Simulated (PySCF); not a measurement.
Isomers of C5H10O, mass 86.073 u with the commonest isotopes. Computed with PBE0-D3(BJ)/def2-SVP geometry optimisation, gas phase in PySCF. One conformer each, none proved a minimum here; rigid rotors.

Question: Order these by radius of gyration √(Σ m r²/M), smallest first.
A. `[CH3:1][C:2](=[O:3])[CH:4]([CH3:5])[CH3:6]` with C1–C2–C4–C5 -178°
B. `[CH2:1]=[CH:2][O:3][CH:4]([CH3:5])[CH3:6]` with C1–C2–O3–C4 1°, C2–O3–C4–C5 -158°
C. `[CH3:1][CH2:2][CH2:3][CH2:4][CH:5]=[O:6]` with C1–C2–C3–C4 180°, C2–C3–C4–C5 -178°, C3–C4–C5–O6 1°

Answer: A (1.723 Å), B (1.762 Å), C (2.116 Å).

Question: Order these by dipole moment, largest first.
A. `[CH2:1]=[CH:2][O:3][CH:4]([CH3:5])[CH3:6]` with C1–C2–O3–C4 1°, C2–O3–C4–C5 -158°
B. `[CH3:1][C:2](=[O:3])[CH:4]([CH3:5])[CH3:6]` with C1–C2–C4–C5 -178°
C. `[CH3:1][CH2:2][CH2:3][CH2:4][CH:5]=[O:6]` with C1–C2–C3–C4 180°, C2–C3–C4–C5 -178°, C3–C4–C5–O6 1° (pentanal)

Answer: B (2.73 D), C (2.53 D), A (1.02 D).

Question: Order these by rotational constant B, largest first.
A. `[CH3:1][CH2:2][CH2:3][CH2:4][CH:5]=[O:6]` with C1–C2–C3–C4 180°, C2–C3–C4–C5 -178°, C3–C4–C5–O6 1° (pentanal)
B. `[CH2:1]=[CH:2][O:3][CH:4]([CH3:5])[CH3:6]` with C1–C2–O3–C4 1°, C2–O3–C4–C5 -158°
C. `[CH3:1][C:2](=[O:3])[CH:4]([CH3:5])[CH3:6]` with C1–C2–C4–C5 -178° (methyl isopropyl ketone)

Answer: C (3109 MHz), B (2440 MHz), A (1475 MHz).

| SMILES | point group | Ia (u·Å²) | Ib (u·Å²) | Ic (u·Å²) | κ | μa (D) | μb (D) | μc (D) |
| --- | --- | --- | --- | --- | --- | --- | --- | --- |
| CCCCC=O | – | 48.74 | 342.72 | 378.97 | -0.97 | 1.12 | 2.27 | 0.02 |
| C=COC(C)C | C1 | 80.03 | 207.09 | 247.63 | -0.81 | 0.72 | 0.58 | 0.44 |
| CC(=O)C(C)C | C1 | 107.82 | 162.54 | 240.79 | -0.22 | 0.65 | 2.53 | 0.81 |

Timing: 3 timed runs behind this (PBE0-D3(BJ)/def2-SVP geometry optimisation; inputs of 16 atoms) needed 32 to 90 s of wall time each, on one thread of Arm Neoverse V2 or Intel Xeon 6975P-C (where recorded). Some hosts were shared, so the times are rough.
